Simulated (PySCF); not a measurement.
Work out the structure from these simulated measurements.

Formula: C4H5O2; charge -1.

- NMR, other nuclei: isotropic shieldings of nuclei other than C and H, by class: -33 (1 O), 53 (1 O) ppm [GIAO PBE0/pcSseg-1]
- Couplings: largest of the computed one-bond spin–spin couplings (means over like bonds): 13C–1H +173.4 (×2), 13C–1H +164.4, 13C–1H +157.3 (×2), 13C–13C +57.3, 17O–13C +30.3, 17O–13C +29.1, 13C–13C +15.7, 13C–13C +13.6 (×2) Hz [B3LYP/pcJ-1, spin–dipole term left out]
- 1H NMR: chemical shifts (computed TMS as zero) by class: 0.63 (1 H), 0.34 (2 H), -0.51 (2 H) ppm [GIAO PBE0/pcSseg-1]
- XPS: C1s 285.7, C1s 286.2 (×2), C1s 287.7, O1s 530.6, O1s 530.6 eV [ΔSCF SCAN, pcX-2 on the ionised atom, pcseg-1 elsewhere, spin-free X2C]
- Rotational structure: rotational constants A, B, C: 7.709, 2.860, 2.492 GHz [PBE0-D3(BJ)/def2-SVP]
- 13C NMR: chemical shifts (computed TMS as zero) by class: 172.6 (1 C), 16.7 (1 C), 4.3 (2 C) ppm [GIAO PBE0/pcSseg-1]

Gas-phase values; electronic properties from PySCF, density fitting. Levels stand in brackets. One conformer (not necessarily the lowest) at the PBE0-D3(BJ)/def2-SVP geometry, without solvent, vibrations or thermal averaging. The geometry's basis has no diffuse functions, a weakness for an anion. No diffuse functions stand in pcJ-1 and pcSseg-1, which bears on an anion's orbital energies. NMR classes are plain means over equivalent atoms (diastereotopic ones count apart unless rotation or inversion swaps them), as if these changed places fast.

Question: Give a SMILES that accounts for the data.

Answer: Numbering: `[O:1]=[C:2]([O-:3])[CH:4]1[CH2:5][CH2:6]1`. 4 carbons fall into 3 classes; from least to most shielded: carboxylate carbon [C2] (172.6 ppm), sp3 carbon next to a carbonyl [C4] (16.7 ppm), three-membered-ring carbon [C5/C6] (4.3 ppm, 2 C). Hydrogen classes from least to most shielded: 1 H on an sp3 carbon next to a carbonyl, C4 (0.63 ppm), 2 H on 2 three-membered-ring carbons, C5/C6 (0.34 ppm), 2 H on 2 three-membered-ring carbons, C5/C6 (-0.51 ppm). The other shieldings belong to: -33 ppm, carboxylate oxygen [O3]; 53 ppm, carboxylate oxygen [O1]. The couplings run between: +173.4 Hz, three-membered-ring carbon [C5] and its hydrogen (with 1 like pair); +164.4 Hz, sp3 carbon next to a carbonyl [C4] and its hydrogen; +157.3 Hz, three-membered-ring carbon [C5] and its hydrogen (with 1 like pair); +57.3 Hz, carboxylate carbon [C2] and sp3 carbon next to a carbonyl [C4]; +30.3 Hz, carboxylate oxygen [O1] and carboxylate carbon [C2]; +29.1 Hz, carboxylate oxygen [O3] and carboxylate carbon [C2]; +15.7 Hz, three-membered-ring carbon [C5] and three-membered-ring carbon [C6]; +13.6 Hz, sp3 carbon next to a carbonyl [C4] and three-membered-ring carbon [C5] (with 1 like pair). The core levels belong to: C1s 285.7 eV, sp3 carbon next to a carbonyl [C4]; C1s 286.2 eV, three-membered-ring carbon [C5/C6]; C1s 287.7 eV, carboxylate carbon [C2]; O1s 530.6 eV, carboxylate oxygen [O1]; O1s 530.6 eV, carboxylate oxygen [O3]. By its constants the optimised geometry is an asymmetric top. Structure: `O=C([O-])C1CC1`. Computed isomers that give other values at the same levels: `C=C(C)C(=O)[O-]` (rotational constant A: 5.385 GHz; this holds for the one conformer computed); `C/C=C\C(=O)[O-]` (core binding energies: C1s 285.4, C1s 285.9, C1s 286.3, C1s 287.8, O1s 530.6 (×2) eV); `C=CCC(=O)[O-]` (13C chemical shifts (computed TMS as zero) by class: 166.2 (1 C), 162.2 (1 C), 101.9 (1 C), 52.0 (1 C) ppm). The assignments are read from this structure; whether some other isomer fits the data as well wasn't checked.

The values belong to the conformer `[O:1]=[C:2]([O-:3])[CH:4]1[CH2:5][CH2:6]1`: O1–C2–C4–C5 36°.

Timing: 7 timed runs behind this (inputs of 11 atoms) needed 13 to 73 s of wall time each (median 46 s), on one thread of Arm Neoverse N1 (where recorded). Among them: PBE0/pcSseg-1 NMR shielding (2 runs), 13 to 18 s each; B3LYP/pcJ-1 indirect spin-spin coupling, 36 s; PBE0-D3(BJ)/def2-SVP geometry optimisation (2 runs), 59 to 73 s each. This isn't a like-for-like benchmark. Some hosts were shared with other jobs.
